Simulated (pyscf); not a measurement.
:HC–CH₂–I (SMILES [CH]CI) [singlet] → HI (SMILES I) + HC≡CH (SMILES C#C), a 1,1-elimination (singlet surface; C–I, C–H broken, H–I formed). PySCF, gas phase, ωB97X-D3(BJ)/def2-SVP geometries. Correlated levels are frozen-core, on RHF or UHF. ΔMP2 is the change of the MP2 total energy from the triple- to the quadruple-zeta basis. Energies in kcal/mol from the reactant's lowest minimum found.

Small-basis levels: PySCF, no dispersion term, spherical d functions. 

In single points B3LYP/LANL2DZ puts the saddle at 2.2 kcal/mol and the reaction energy at -36.2 kcal/mol. Should these be trusted to within a few kcal/mol? Compare with CCSD(T)/def2-TZVPP + ΔMP2(QZVPP).

CCSD(T)/def2-TZVPP + ΔMP2(QZVPP) gives ΔE‡ = 4.2 kcal/mol and ΔE = -39.9 kcal/mol. B3LYP/LANL2DZ lies 2.0 kcal/mol under it in the barrier and 3.6 kcal/mol over it in the reaction energy. The reference may itself be off by a few kcal/mol here, for the reasons below, so these differences cannot settle whether B3LYP/LANL2DZ holds to within a few kcal/mol on this step. The same reactants have a lower exit, to •HC=CH₂ + I• (no saddle counted: cutting one bond costs -2.0 kcal/mol at ωB97M-D3(BJ), against +10.9 kcal/mol here). :HC–CH₂–I [singlet] is an excited spin state, 3.5 kcal/mol over the triplet at ωB97X-D3(BJ). :HC–CH₂–I [singlet] lies 72.2 kcal/mol over its isomer H₂C=CH–I (electronic energy, ωB97M-D3(BJ)). One saddle was located; it need not be the lowest between these sides. One closed-shell reference is unstable to symmetry breaking; treat the single-reference values with care. The CCSD(T) − MP2 part came from the unnamed code, without density fitting, on the same reference. The largest closed-shell T1 diagnostic is 0.035, which may signal static correlation. The frozen core leaves the outer d or s,p core shells of the metals and heavy elements correlated in the MP2 and CC values, and def2-TZVPP describes them poorly, which can shift differences by a few kcal/mol. Elements past Kr carry the def2 core potentials, without spin-orbit coupling.
